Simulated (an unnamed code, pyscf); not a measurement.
OH• (SMILES [OH]) + OH• (SMILES [OH]) -> H• (SMILES [H]) + •O–OH (SMILES [O]O), a substitution at O on the triplet surface: H–O broken, O–O formed. Optimised with ωB97X-D3(BJ)/def2-SVP in PySCF. Wave-function energies: unnamed code, frozen core, RHF or UHF references. In kJ/mol, from the separated reactants.

```tsv
level	barrier	reaction energy
r²SCAN/def2-TZVP	168.95	+145.59
PBE0-D3(BJ)/def2-TZVP	194.38	+139.04
CCSD(T)/cc-pV(D+d)Z	232.55	+162.04
CCSDT(Q)/cc-pV(D+d)Z	[?]	[?]
CCSD(T)/cc-pV(T+d)Z	230.57	+166.99
CCSD(T)/cc-pV(Q+d)Z	[?]	+167.56
```

Question: Complete the blanks.

Answer: 
- CCSDT(Q)/cc-pV(D+d)Z, barrier: 225.29
- CCSDT(Q)/cc-pV(D+d)Z, reaction energy: +159.55
- CCSD(T)/cc-pV(Q+d)Z, barrier: 230.06

In cc-pV(D+d)Z, going from CCSD(T) to CCSDT(Q) shifts the barrier by -7.26 and the reaction energy by -2.49 kJ/mol. With HF in the quadruple-zeta basis and the correlation energy extrapolated as X⁻³ from X = 3, 4, CCSD(T) gives 227.78 and +166.18; adding the double-zeta shift gives ΔE‡ = 220.52 and ΔE = +163.69 kJ/mol, without core correlation, relativity or geometry relaxation at these levels. OH• + OH• also meet on a surface of lower spin, which isn't treated here. H• + •O–OH also meet on a surface of lower spin, which isn't treated here. One saddle was located; it need not be the lowest between these sides. The angle at the attacked O is 151°. An open-shell T1 diagnostic exceeds 0.045. Left out: the spin-orbit lowering of OH.
